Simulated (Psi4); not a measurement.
**B2H5P (SMILES BPB): a chain of runs**

We compute a geometry optimisation (singlet B2H5P, M06-2X/cc-pVDZ), then a single-point energy (doublet B2H5P+, UM06-2X/cc-pVDZ), then a structure relaxation (doublet B2H5P+, UM06-2X/cc-pVDZ), then a single-point energy (singlet B2H5P, M06-2X/cc-pVDZ) of B2H5P and its partners. 

The results are computed with Psi4 1.11.

## 1. The molecule

B2H5P: 8 atoms, total charge 0, spin state singlet. SMILES: `BPB`. Geometry: a GFN2-xTB relaxation, a rough one for these elements and not checked as a minimum. The run starts from this shape.

Bond lengths: B1–P2 1.795 Å, P2–B3 1.795 Å, B1–H4 1.168 Å, B1–H5 1.171 Å, P2–H6 1.376 Å, B3–H7 1.168 Å, B3–H8 1.171 Å. Angles: B1–P2–B3 128.2°, B1–P2–H6 115.8°, B3–P2–H6 115.8°, P2–B1–H4 121.0°, P2–B1–H5 118.0°, P2–B3–H7 121.0°, P2–B3–H8 118.0°, H4–B1–H5 121.0°, H7–B3–H8 121.0°.

## 2. A geometry optimisation at M06-2X/cc-pVDZ (density fitting) (run 1)

job.inp reads:

```
memory 1600 MB

molecule system {
  0 1
  B
  P 1 1.795247
  B 2 1.795188 1 128.23288
  H 1 1.168109 2 120.99552 3 176.33803
  H 1 1.170501 4 120.98984 2 -179.67786
  H 2 1.375544 3 115.81639 1 174.78374
  H 3 1.168474 2 121.0249 6 -1.51389
  H 3 1.170686 7 121.00303 2 179.6451
  symmetry c1
}

set {
  basis cc-pVDZ
}

e_tot = opt("m06-2x")
print_variables()
```

Command:

```console
$ psi4 -n 1 job.inp job.out
```

job.out:

```text
Psi4 1.11 release

gradient() will perform analytic gradient computation.

   => Loading Basis Set <=

    Name: CC-PVDZ
    Role: ORBITAL
    Keyword: BASIS

         ---------------------------------------------------------
                                   SCF
                              RKS Reference
                        1 Threads,   1525 MiB Core
         ---------------------------------------------------------

  ==> Geometry <==

    Molecular point group: c1
    Full point group: C1

    Geometry (in Angstrom), charge = 0, multiplicity = 1:

[... 197 lines left out ...]
    Empirical Dispersion Energy =           0.0000000000000000
[... 320 lines left out ...]
    Nuclear Repulsion Energy =             80.2043304228765663
[... 244 lines left out ...]
  Energy and wave function converged.
[... 258 lines left out ...]
   @DF-RKS iter   7:  -393.96684662486263   -1.48816e-10   4.47135e-08 DIIS
[... 241 lines left out ...]
   @DF-RKS iter   5:  -393.96685099326027   -1.15654e-09   1.53824e-07 DIIS
[... 241 lines left out ...]
   @DF-RKS iter   3:  -393.96685872712590   -7.85284e-08   1.65725e-06 DIIS
[... 241 lines left out ...]
   @DF-RKS iter   2:  -393.96686027356486   -5.19592e-07   2.52944e-06 DIIS
[... 241 lines left out ...]
   @DF-RKS iter   1:  -393.96686020705948    1.36406e-05   2.92367e-06 DIIS
[... 212 lines left out ...]
  "SCF TOTAL ENERGY"            =>    -393.966860317755
[... 5 lines left out ...]
  Array Variable Map:
  ----------------------------------------------------------------------------
  "CURRENT DIPOLE"              =>      -0.014543526602 ... 0.139145054250 1 by 3
  "CURRENT GRADIENT"            =>      -0.000095167361 ... -0.000020864837 8 by 3
  "DFT TOTAL GRADIENT"          =>      -0.000095167361 ... -0.000020864837 8 by 3
  "SCF DIPOLE"                  =>      -0.014543526602 ... 0.139145054250 1 by 3
  "SCF TOTAL ENERGIES"          =>    -393.966873847634 ... -393.966860317755 1 by 7
  "SCF TOTAL GRADIENT"          =>      -0.000095167361 ... -0.000020864837 8 by 3

    Psi4 run time: 0:01:05.80

[set-up sections that repeat, and orbital energies of the middle runs, are left out above]
```

On the terminal:

```text
Optimizer: Optimization complete!
```

Wall time 67 s (1 thread of AMD EPYC 9R45 (Zen 5), shared host); peak memory 1.1 GiB.

Steps, from the record of the run:

| step | energy from the first frame kept (eV) | largest force (eV/Å) |
| --- | --- | --- |
| 0 | 0.0000 | 0.8249 |
| 1 | -0.0929 | 0.2178 |
| 2 | -0.0957 | 0.0808 |
| 3 | -0.0970 | 0.0281 |
| 4 | -0.0971 | 0.0333 |
| 5 | -0.0973 | 0.0093 |
| 6 | -0.0974 | 0.0080 |
| 7 | -0.0974 | 0.0053 |

After the run. Bond lengths: B1–P2 1.835 Å, P2–B3 1.835 Å, B1–H4 1.196 Å, B1–H5 1.197 Å, P2–H6 1.407 Å, B3–H7 1.196 Å, B3–H8 1.197 Å. Angles: B1–P2–B3 124.7°, B1–P2–H6 117.6°, B3–P2–H6 117.6°, P2–B1–H4 120.4°, P2–B1–H5 116.4°, P2–B3–H7 120.4°, P2–B3–H8 116.4°, H4–B1–H5 123.3°, H7–B3–H8 123.3°.

## 3. The doublet cation: a single-point energy at UM06-2X/cc-pVDZ (density fitting) (run 2)

job.inp reads:

```
memory 1600 mb

molecule {
  1 2
  B
  P 1 R2
  B 2 R3 1 A3
  H 1 R4 2 A4 3 D4
  H 1 R5 4 A5 2 D5
  H 2 R6 3 A6 1 D6
  H 3 R7 2 A7 6 D7
  H 3 R8 7 A8 2 D8

  R2 = 1.834574
  R3 = 1.834572
  A3 = 124.69186
  R4 = 1.196022
  A4 = 120.35659
  D4 = 177.84194
  R5 = 1.197027
  A5 = 123.25304
  D5 = -179.62736
  R6 = 1.407453
  A6 = 117.60962
  D6 = 176.49631
  R7 = 1.196022
  A7 = 120.35529
  D7 = -1.25641
  R8 = 1.197025
  A8 = 123.25325
  D8 = 179.8098
}

set basis cc-pVDZ
set reference uks

energy('m06-2x')
```

Command:

```console
$ psi4 -n 1 job.inp job.out
```

job.out:

```text
Psi4 1.11 release

   => Loading Basis Set <=

    Name: CC-PVDZ
    Role: ORBITAL
    Keyword: BASIS

         ---------------------------------------------------------
                                   SCF
                              UKS Reference
                        1 Threads,   1525 MiB Core
         ---------------------------------------------------------

  ==> Geometry <==

    Molecular point group: c1
    Full point group: C1

    Geometry (in Angstrom), charge = 1, multiplicity = 2:

[... 143 lines left out ...]
                           Total Energy        Delta E     RMS |[F,P]|
[... 3 lines left out ...]
   @DF-UKS iter   2:  -393.60417555495110   -3.79048e-02   1.90565e-03 DIIS/ADIIS
[... 2 lines left out ...]
   @DF-UKS iter   5:  -393.61815855328297   -4.70545e-05   1.83637e-05 DIIS
[... 2 lines left out ...]
   @DF-UKS iter   8:  -393.61816235722148   -1.24823e-08   4.35717e-07 DIIS
[... 10 lines left out ...]
   @S^2 Expected:                7.500000000E-01
[... 2 lines left out ...]
   @S   Observed:                5.000000000E-01
[... 47 lines left out ...]
    Nuclear Repulsion Energy =             80.2125847469888669
[... 2 lines left out ...]
    DFT Exchange-Correlation Energy =     -15.6423660401675235
[... 2 lines left out ...]
    Total Energy =                       -393.6181623572214221
[... 1 line left out ...]
  UHF NO Occupations:
  HONO-2 :   13  A 1.9995887
  HONO-1 :   14  A 1.9986390
  HONO-0 :   15  A 1.0000000
  LUNO+0 :   16  A 0.0013610
  LUNO+1 :   17  A 0.0004113
  LUNO+2 :   18  A 0.0002202
  LUNO+3 :   19  A 0.0000426

Computation Completed

Properties will be evaluated at   0.000000,   0.000000,   0.000000 [a0]

Properties computed using the SCF density matrix

 Multipole Moments:

 ------------------------------------------------------------------------------------
     Multipole            Electronic (a.u.)      Nuclear  (a.u.)        Total (a.u.)
 ------------------------------------------------------------------------------------

 L = 1.  Multiply by 2.5417464519 to convert [e a0] to [Debye]
 Dipole X            :          0.0466982           -0.0572981           -0.0105999
 Dipole Y            :          0.7995431           -0.5358261            0.2637170
 Dipole Z            :          0.4189926           -0.2807944            0.1381983
 Magnitude           :                                                    0.2979225

 ------------------------------------------------------------------------------------

	total time  =         12 seconds =       0.20 minutes

    Psi4 run time: 0:00:11.92
```

Run time: 13 s. Hardware: 1 thread of AMD EPYC 9R45 (Zen 5), shared host; peak memory 1.1 GiB.

## 4. The doublet cation: a structure relaxation at UM06-2X/cc-pVDZ (density fitting) (run 3)

calc.py reads:

```python
import psi4

psi4.set_memory(1600000000)
psi4.set_num_threads(1)
psi4.core.set_output_file('output.dat', False)

mol = psi4.geometry("""
1 2
B     -1.243215     0.772955    -0.769077
P     -0.047942     0.250781     0.521008
B      1.294821    -0.973079     0.266429
H     -2.113989     1.549952    -0.507358
H     -1.090385     0.300795    -1.858380
H     -0.216800     0.773756     1.816735
H      2.006852    -1.286845     1.174742
H      1.406203    -1.418507    -0.839038
symmetry c1
""")

psi4.set_options(dict(basis='cc-pVDZ', reference='uks'))

e_tot = psi4.optimize("M06-2X")
print('E =', round(e_tot, 9))
print(mol.to_string(dtype='xyz', units='Angstrom'))
```

Command:

```console
$ python calc.py
```

output.dat:

```text
gradient() will perform analytic gradient computation.

   => Loading Basis Set <=

    Name: CC-PVDZ
    Role: ORBITAL
    Keyword: BASIS

         ---------------------------------------------------------
                                   SCF
                              UKS Reference
                        1 Threads,   1525 MiB Core
         ---------------------------------------------------------

  ==> Geometry <==

    Molecular point group: c1
    Full point group: C1

    Geometry (in Angstrom), charge = 1, multiplicity = 2:

[... 150 lines left out ...]
   @DF-UKS iter   5:  -393.61815860196651   -4.70546e-05   1.83637e-05 DIIS
[... 372 lines left out ...]
   @DF-UKS iter   2:  -393.62519719580763   -4.14232e-04   2.20898e-04 ADIIS/DIIS
[... 275 lines left out ...]
   @DF-UKS iter   0:  -393.61266541331031   -3.93613e+02   6.40540e-04
[... 238 lines left out ...]
    Weights Tolerance      =       1.00E-15
[... 184 lines left out ...]
	Measures of convergence in internal coordinates in au.
[... 227 lines left out ...]
    Weights Tolerance      =       1.00E-15
[... 258 lines left out ...]
    Weights Tolerance      =       1.00E-15
[... 275 lines left out ...]
    Weights Tolerance      =       1.00E-15
[... 305 lines left out ...]
	                                 ==> Convergence Check <==
[... 294 lines left out ...]
	Measures of convergence in internal coordinates in au.
[... 3 lines left out ...]
	----------------------------------------------------------------------------------------------
	   Step    Total Energy     Delta E     Max Force     RMS Force      Max Disp      RMS Disp
	----------------------------------------------------------------------------------------------
	  Convergence Criteria     1.00e-06 *    3.00e-04 *             o    1.20e-03 *             o
	----------------------------------------------------------------------------------------------
	     9    -393.62640513    1.97e-07 *    3.08e-05 *    1.32e-05 o    3.84e-04 *    1.83e-04 o  ~
	----------------------------------------------------------------------------------------------

Next Geometry in Ang
	Fragment 1 (Ang)

	    B  -1.3066792607   0.7463345307  -1.0053947202
	    P  -0.0418374773   0.1487845031   0.3534228668
	    B   1.4130797279  -1.1258276537   0.1047338037
[... 4 lines of this table left out ...]
	    H   1.5073113443  -1.5602193911  -0.9980888213

    Final optimized geometry and variables:
    Molecular point group: c1
    Full point group: C1

    Geometry (in Angstrom), charge = 1, multiplicity = 2:

    B           -1.306623369945     0.746350353388    -1.005346833281
    P           -0.041768304617     0.149000468667     0.353605765160
    B            1.413027264659    -1.125792694577     0.104759926647
[... 4 lines of this table left out ...]
    H            1.506938435119    -1.559876047329    -0.998223786099

[set-up sections that repeat, and orbital energies of the middle runs, are left out above]
```

On the terminal:

```text
Some dependencies such as QCElemental have not yet finished migration to pydantic v2. If issues are encountered please downgrade pydantic or upgrade QCElemental as appropriate
	Energy has increased in a minimization.
	Energy ratio indicates iffy step.
	Intrafrag trust radius decreased to   0.25.
	Previous geometry is closer to target in internal coordinates, so using that one.

	Best geometry has RMS(Delta(q)) = 4.82e-04

	Energy has increased in a minimization.
	Energy ratio indicates iffy step.
	Intrafrag trust radius decreased to   0.25.
	Previous geometry is closer to target in internal coordinates, so using that one.

	Best geometry has RMS(Delta(q)) = 2.08e-06

	Previous geometry is closer to target in internal coordinates, so using that one.

	Best geometry has RMS(Delta(q)) = 8.28e-08

	Energy has increased in a minimization.
	Energy ratio indicates iffy step.
	Intrafrag trust radius decreased to  0.188.
	Previous geometry is closer to target in internal coordinates, so using that one.

	Best geometry has RMS(Delta(q)) = 2.72e-09

Optimizer: Optimization complete!
E = -393.626405134
8
1 2 B2H5P
B                    -1.306623369945     0.746350353388    -1.005346833281
P                    -0.041768304617     0.149000468667     0.353605765160
B                     1.413027264659    -1.125792694577     0.104759926647
H                    -2.127872694413     1.531807350396    -0.658822924086
H                    -1.142592770548     0.264025657623    -2.079719126386
H                    -0.194985972847     0.694281608813     1.648556558211
H                     2.079852078383    -1.364548533523     1.058601439898
H                     1.506938435119    -1.559876047329    -0.998223786099
```

It took 2.2 min on 1 thread of AMD EPYC 9R45 (Zen 5), shared host; peak memory 1.1 GiB.

The path in brief:

| step | energy from the first frame kept (eV) | largest force (eV/Å) |
| --- | --- | --- |
| 0 | 0.0000 | 2.3612 |
| 1 | -0.1963 | 0.6890 |
| 2 | -0.2190 | 0.2521 |
| 3 | -0.2178 | 0.2389 |
| 4 | -0.2242 | 0.0218 |
| 5 | -0.2243 | 0.0110 |
| 6 | -0.2243 | 0.0211 |
| 7 | -0.2243 | 0.0067 |
| 8 | -0.2243 | 0.0053 |

After the run. Bond lengths: B1–P2 1.950 Å, P2–B3 1.950 Å, B1–H4 1.188 Å, B1–H5 1.189 Å, P2–H6 1.413 Å, B3–H7 1.188 Å, B3–H8 1.189 Å. Angles: B1–P2–B3 126.5°, B1–P2–H6 116.7°, B3–P2–H6 116.7°, P2–B1–H4 116.6°, P2–B1–H5 114.6°, P2–B3–H7 116.6°, P2–B3–H8 114.6°, H4–B1–H5 128.8°, H7–B3–H8 128.8°.

## 5. A single-point energy at M06-2X/cc-pVDZ (density fitting) (run 4)

b2h5p.sdf reads:

```

     RDKit          3D

  8  7  0  0  0  0  0  0  0  0999 V2000
   -1.3226    0.8408   -0.8263 B   0  0  0  0  0  0  0  0  0  0  0  0
   -0.0577    0.2435    0.5326 P   0  0  0  0  0  0  0  0  0  0  0  0
    1.3971   -1.0313    0.2838 B   0  0  0  0  0  0  0  0  0  0  0  0
   -2.1438    1.6263   -0.4798 H   0  0  0  0  0  0  0  0  0  0  0  0
   -1.1585    0.3585   -1.9007 H   0  0  0  0  0  0  0  0  0  0  0  0
   -0.2109    0.7888    1.8276 H   0  0  0  0  0  0  0  0  0  0  0  0
    2.0639   -1.2701    1.2376 H   0  0  0  0  0  0  0  0  0  0  0  0
    1.4910   -1.4654   -0.8192 H   0  0  0  0  0  0  0  0  0  0  0  0
  2  1  1  0
  3  2  1  0
  4  1  1  0
  5  1  1  0
  6  2  1  0
  7  3  1  0
  8  3  1  0
M  END
$$$$
```

b2h5p.py reads:

```python
import psi4
from rdkit import Chem

psi4.set_memory('1600 MB')
psi4.set_num_threads(1)
psi4.core.set_output_file('psi4.out', False)

rd = Chem.SDMolSupplier('b2h5p.sdf', removeHs=False, sanitize=False)[0]
xyz = rd.GetConformer().GetPositions()
atoms = '\n'.join(f'{a.GetSymbol()} {x:.4f} {y:.4f} {z:.4f}' for a, (x, y, z) in zip(rd.GetAtoms(), xyz))
geom = psi4.geometry('0 1\n' + atoms + '\nsymmetry c1')

E, wfn = psi4.energy("m06-2x/cc-pVDZ", molecule=geom, return_wfn=True)
print('E =', round(E, 9))
for k, v in sorted(psi4.core.scalar_variables().items()):
    print(f'{k:45s} {v:18.10f}')
```

Command:

```console
$ python b2h5p.py
```

psi4.out:

```text
=> Loading Basis Set <=

    Name: CC-PVDZ
    Role: ORBITAL
    Keyword: BASIS

         ---------------------------------------------------------
                                   SCF
                              RKS Reference
                        1 Threads,   1525 MiB Core
         ---------------------------------------------------------

  ==> Geometry <==

    Molecular point group: c1
    Full point group: C1

    Geometry (in Angstrom), charge = 0, multiplicity = 1:

[... 88 lines left out ...]
    Weights Tolerance      =       1.00E-15
[... 56 lines left out ...]
   @DF-RKS iter SAD:  -393.11524063065610   -3.93115e+02   0.00000e+00
[... 1 line left out ...]
   @DF-RKS iter   2:  -393.93969850537690   -3.67701e-02   2.10235e-03 ADIIS/DIIS
[... 1 line left out ...]
   @DF-RKS iter   4:  -393.95722883860060   -4.46629e-04   1.23763e-04 ADIIS/DIIS
[... 1 line left out ...]
   @DF-RKS iter   6:  -393.95729530069787   -4.13301e-06   7.61375e-06 DIIS
[... 1 line left out ...]
   @DF-RKS iter   8:  -393.95729569197783   -1.67374e-08   1.56111e-07 DIIS
[... 26 lines left out ...]
    Final Occupation by Irrep:
[... 5 lines left out ...]
  @DF-RKS Final Energy:  -393.95729569197783

   => Energetics <=

    Nuclear Repulsion Energy =             76.8906333411318315
    One-Electron Energy =                -693.3454860187359827
    Two-Electron Energy =                 238.2456658483141894
    DFT Exchange-Correlation Energy =     -15.7481088626878964
    Empirical Dispersion Energy =           0.0000000000000000
    VV10 Nonlocal Energy =                  0.0000000000000000
    Total Energy =                       -393.9572956919778335

Computation Completed

Properties will be evaluated at   0.000000,   0.000000,   0.000000 [a0]

Properties computed using the SCF density matrix

 Multipole Moments:

 ------------------------------------------------------------------------------------
     Multipole            Electronic (a.u.)      Nuclear  (a.u.)        Total (a.u.)
 ------------------------------------------------------------------------------------

 L = 1.  Multiply by 2.5417464519 to convert [e a0] to [Debye]
 Dipole X            :         -0.0707843            0.0507794           -0.0200049
 Dipole Y            :          0.2536210           -0.1823915            0.0712295
 Dipole Z            :          0.6009658           -0.4317240            0.1692418
 Magnitude           :                                                    0.1847069

 ------------------------------------------------------------------------------------

	total time  =          7 seconds =       0.12 minutes
```

Standard output:

```text
E = -393.957295692
CURRENT ENERGY                                   -393.9572956920
CURRENT REFERENCE ENERGY                         -393.9572956920
DD SOLVATION ENERGY                                 0.0000000000
DFT FUNCTIONAL TOTAL ENERGY                      -393.9572956920
DFT TOTAL ENERGY                                 -393.9572956920
DFT VV10 ENERGY                                     0.0000000000
DFT XC ENERGY                                     -15.7481088627
GRID ELECTRONS ALPHA                               14.9999897230
GRID ELECTRONS BETA                                14.9999897230
GRID ELECTRONS TOTAL                               29.9999794460
NUCLEAR REPULSION ENERGY                           76.8906333411
ONE-ELECTRON ENERGY                              -693.3454860187
PCM POLARIZATION ENERGY                             0.0000000000
PE ENERGY                                           0.0000000000
SCF ITERATION ENERGY                             -393.9572956920
SCF ITERATIONS                                      8.0000000000
SCF TOTAL ENERGY                                 -393.9572956920
TWO-ELECTRON ENERGY                               238.2456658483
XC GRID RADIAL POINTS                              75.0000000000
XC GRID SPHERICAL POINTS                          302.0000000000
XC GRID TOTAL POINTS                           172886.0000000000
```

It took 8.4 s on 1 thread of AMD EPYC 9R45 (Zen 5), shared host; peak memory 1.1 GiB.

## 6. Results

```
                                                               quantity          value
                         run 1, M06-2X/cc-pVDZ: total energy at the end  -393.96686 Eh
                                   run 1, M06-2X/cc-pVDZ: dipole moment         0.76 D
                                     run 1, M06-2X/cc-pVDZ: HOMO energy       -8.30 eV
                                     run 1, M06-2X/cc-pVDZ: LUMO energy       -1.39 eV
                                   run 1, M06-2X/cc-pVDZ: HOMO–LUMO gap        6.91 eV
                                    doublet cation, run 2: total energy  -393.61816 Eh
              doublet cation, run 2: HOMO energy (highest over α and β)      -16.14 eV
               doublet cation, run 2: LUMO energy (lowest over α and β)      -10.68 eV
                                            doublet cation, run 2: ⟨S²⟩          0.754
                         doublet cation, run 3: total energy at the end  -393.62641 Eh
              doublet cation, run 3: HOMO energy (highest over α and β)      -15.58 eV
               doublet cation, run 3: LUMO energy (lowest over α and β)      -10.15 eV
                                            doublet cation, run 3: ⟨S²⟩          0.755
                                    run 4, M06-2X/cc-pVDZ: total energy  -393.95730 Eh
                                   run 4, M06-2X/cc-pVDZ: dipole moment         0.47 D
                                     run 4, M06-2X/cc-pVDZ: HOMO energy       -7.85 eV
                                   run 4, M06-2X/cc-pVDZ: HOMO–LUMO gap        6.46 eV
adiabatic ionisation energy (to the doublet cation, no zero-point term)       9.264 eV
```

What this shows: The adiabatic ionisation energy (to the doublet cation, no zero-point term) is 9.26 eV (214 kcal/mol). The optimisation (run 1, M06-2X/cc-pVDZ) took 8 steps and changed the energy by -0.097 eV. The optimisation (doublet cation, run 3) took 9 steps and changed the energy by -0.224 eV.
